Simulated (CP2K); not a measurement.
**C2H7N (ethanamine): PM3**

Aim: the vertical ionisation energy of C2H7N (ethanamine) at PM3, from 2 runs. 

Program for the calculation: CP2K 2026.2.

3 further runs of the same task are left out: 3 set aside as unsound or not needed.

**1. The system as given**

C2H7N has 10 atoms, charge 0, and is taken as a singlet. SMILES: `CCN`. The coordinates come from a PBE0-D4/def2-TZVP relaxation. This is one conformer, not always the lowest.

Bond lengths: C1–C2 1.521 Å, C2–N3 1.454 Å, C1–H4 1.094 Å, C1–H5 1.094 Å, C1–H6 1.094 Å, C2–H7 1.095 Å, C2–H8 1.095 Å, N3–H9 1.013 Å, N3–H10 1.013 Å. Some angles: C1–C2–N3 115.8°, C1–C2–H7 109.6°, C1–C2–H8 109.6°, N3–C2–H7 107.7°, N3–C2–H8 107.7°, C2–C1–H4 111.5°, C2–C1–H5 110.9°, C2–C1–H6 110.9°, C2–N3–H9 110.3°, C2–N3–H10 110.3°.

**2. The energy at PM3**

mol.inp

```
&FORCE_EVAL
   METHOD QUICKSTEP
   &DFT
      CHARGE 0
      MULTIPLICITY 1
      &QS
         METHOD PM3
         EPS_DEFAULT 1.0E-10
         &SE
            &COULOMB
               CUTOFF [angstrom] 50
               RC_RANGE [angstrom] 0
            &END COULOMB
            &EXCHANGE
               CUTOFF [angstrom] 50
               RC_RANGE [angstrom] 0
            &END EXCHANGE
         &END SE
      &END QS
      &POISSON
         PERIODIC NONE
         POISSON_SOLVER ANALYTIC
      &END POISSON
      &SCF
         SCF_GUESS ATOMIC
         EPS_SCF 1.0E-07
         MAX_SCF 150
         ADDED_MOS 8
         &DIAGONALIZATION
            ALGORITHM STANDARD
         &END DIAGONALIZATION
         &MIXING
            METHOD DIRECT_P_MIXING
            ALPHA 0.4
         &END MIXING
      &END SCF
      &PRINT
         &MOMENTS
            PERIODIC F
            REFERENCE COM
            MAX_MOMENT 1
         &END MOMENTS
         &MO ON
            ENERGIES T
            OCCUPATION_NUMBERS T
            NDIGITS 6
            &EACH
               QS_SCF 0
            &END EACH
            ADD_LAST NUMERIC
         &END MO
         &HIRSHFELD OFF
         &END HIRSHFELD
      &END PRINT
   &END DFT
   &SUBSYS
      &CELL
         ABC [angstrom] 11.4 10.6 10.8
         PERIODIC NONE
      &END CELL
      &COORD
         C     -0.786000     0.493000    -0.521100
         C      0.079100    -0.652700    -0.018000
         N      1.196800    -0.274900     0.831400
         H     -1.603400     0.130900    -1.151600
         H     -0.194800     1.198600    -1.112400
         H     -1.227000     1.045500     0.313900
         H      0.480900    -1.211500    -0.869300
         H     -0.539300    -1.362800     0.540400
         H      0.864200     0.221000     1.650200
         H      1.812700     0.361800     0.339500
      &END COORD
      &TOPOLOGY
         &CENTER_COORDINATES
         &END CENTER_COORDINATES
      &END TOPOLOGY
   &END SUBSYS
&END FORCE_EVAL

&GLOBAL
   PROJECT_NAME mol
   RUN_TYPE ENERGY
   PRINT_LEVEL MEDIUM
&END GLOBAL
```

Started as:

```bash
$ OMP_NUM_THREADS=1 cp2k.psmp mol.inp > mol.out
```

The program printed:

```text
CP2K| version string:                                       CP2K version 2026.2
[...]
 GLOBAL| Method name                                                        CP2K
[...]
 GLOBAL| Run type                                                         ENERGY
[...]
                             - Atoms:                                         10
[...]
                             - Spherical basis functions:                     19
[...]
 Number of electrons:                                                         20
[...]
     1 P_Mix/Diag. 0.40E+00    0.0     0.66895797       -12.8372250971 -1.28E+01
[...]
    17 DIIS/Diag.  0.82E-07    0.0     0.00000006       -18.6553735727 -1.14E-13
  *** SCF run converged in    17 steps ***
  Core-core repulsion energy [eV]:                           1138.61549336878079
  Core Hamiltonian energy [eV]:                              -756.21232482989706
  Two-electron integral energy [eV]:                        -1780.08339962518198
  Electronic energy [eV]:                                   -1646.25402464248805
  Total energy [eV]:                                         -507.63853127370731
  Atomic reference energy [eV]:                               507.12347692399783
  Heat of formation [kcal/mol]:                               -11.87743640855054
[...]
 SE_DIPOLE| Moment [Debye]          0.78169837      -1.11037733       0.44639671
 SE_DIPOLE| Derivative [a.u.]       0.00000000       0.00000000       0.00000000
 ENERGY| Total FORCE_EVAL ( QS ) energy [hartree]            -18.655373572682052
[...]
```

Wall time 0.89 s (1 thread of Intel Xeon Platinum 8375C at 2.90GHz (Ice Lake), shared host); peak memory 0.21 GiB.

**3. The doublet cation at the same level**

mol.inp

```
&FORCE_EVAL
    METHOD Quickstep
    &DFT
        CHARGE 1
        MULTIPLICITY 2
        UKS T
        &QS
            METHOD PM3
            EPS_DEFAULT 1.0E-10
            &SE
                &COULOMB
                    CUTOFF [angstrom] 50
                    RC_RANGE [angstrom] 0
                &END COULOMB
                &EXCHANGE
                    CUTOFF [angstrom] 50
                    RC_RANGE [angstrom] 0
                &END EXCHANGE
            &END SE
        &END QS
        &POISSON
            PERIODIC NONE
            POISSON_SOLVER ANALYTIC
        &END POISSON
        &SCF
            SCF_GUESS ATOMIC
            EPS_SCF 1.0E-07
            MAX_SCF 150
            ADDED_MOS 8
            &DIAGONALIZATION
                ALGORITHM STANDARD
            &END DIAGONALIZATION
            &MIXING
                METHOD DIRECT_P_MIXING
                ALPHA 0.4
            &END MIXING
        &END SCF
        &PRINT
            &MOMENTS
                PERIODIC F
                REFERENCE COM
                MAX_MOMENT 1
            &END MOMENTS
            &MO ON
                ENERGIES T
                OCCUPATION_NUMBERS T
                NDIGITS 6
                &EACH
                    QS_SCF 0
                &END EACH
                ADD_LAST NUMERIC
            &END MO
            &HIRSHFELD OFF
            &END HIRSHFELD
        &END PRINT
    &END DFT
    &SUBSYS
        &CELL
            ABC 11.4 10.6 10.8
            PERIODIC NONE
        &END CELL
        &COORD
            C     -0.786000     0.493000    -0.521100
            C      0.079100    -0.652700    -0.018000
            N      1.196800    -0.274900     0.831400
            H     -1.603400     0.130900    -1.151600
            H     -0.194800     1.198600    -1.112400
            H     -1.227000     1.045500     0.313900
            H      0.480900    -1.211500    -0.869300
            H     -0.539300    -1.362800     0.540400
            H      0.864200     0.221000     1.650200
            H      1.812700     0.361800     0.339500
        &END COORD
        &TOPOLOGY
            &CENTER_COORDINATES
            &END CENTER_COORDINATES
        &END TOPOLOGY
    &END SUBSYS
&END FORCE_EVAL

&GLOBAL
    PROJECT_NAME mol
    RUN_TYPE ENERGY
    PRINT_LEVEL MEDIUM
&END GLOBAL
```

Started as:

```bash
$ OMP_NUM_THREADS=1 cp2k.psmp -i mol.inp > mol.out 2>&1
```

The program printed:

```text
CP2K| version string:                                       CP2K version 2026.2
[...]
 GLOBAL| Method name                                                        CP2K
[...]
 GLOBAL| Run type                                                         ENERGY
[...]
                             - Atoms:                                         10
[...]
                             - Spherical basis functions:                     19
[...]
 Number of electrons:                                                         10
[...]
     1 P_Mix/Diag. 0.40E+00    0.0     0.37347132       -12.4467807759 -1.24E+01
[...]
    23 DIIS/Diag.  0.36E-07    0.0     0.00000005       -18.3190601373 -1.07E-13
  *** SCF run converged in    23 steps ***
  Core-core repulsion energy [eV]:                           1138.61549336878079
  Core Hamiltonian energy [eV]:                              -720.80330056586547
  Two-electron integral energy [eV]:                        -1832.59834018051515
  Electronic energy [eV]:                                   -1637.10247065612293
  Total energy [eV]:                                         -498.48697728734226
  Atomic reference energy [eV]:                               507.12347692399783
  Heat of formation [kcal/mol]:                               199.16242875087647
[...]
 SE_DIPOLE| Moment [Debye]         -3.03137440       0.16921342      -2.17573882
 SE_DIPOLE| Derivative [a.u.]       0.00000000       0.00000000       0.00000000
 ENERGY| Total FORCE_EVAL ( QS ) energy [hartree]            -18.319060137297541
[...]
```

Wall time 0.93 s (1 thread of Intel Xeon Platinum 8375C at 2.90GHz (Ice Lake), shared host); peak memory 0.21 GiB.

**4. What came out**

Level: PM3.

```
                                          quantity           value
                       singlet C2H7N: total energy    -18.65537 Eh
                      singlet C2H7N: dipole moment          1.43 D
                        singlet C2H7N: HOMO energy        -9.53 eV
                        singlet C2H7N: LUMO energy         3.13 eV
                      singlet C2H7N: HOMO–LUMO gap        12.66 eV
                  singlet C2H7N: heat of formation  -11.9 kcal/mol
                      doublet cation: total energy    -18.31906 Eh
doublet cation: HOMO energy (highest over α and β)       -17.73 eV
 doublet cation: LUMO energy (lowest over α and β)        -8.79 eV
                 doublet cation: heat of formation  199.2 kcal/mol
vertical ionisation energy (to the doublet cation)        9.152 eV
```

In words: Removing an electron at fixed nuclei costs 9.15 eV (211 kcal/mol).
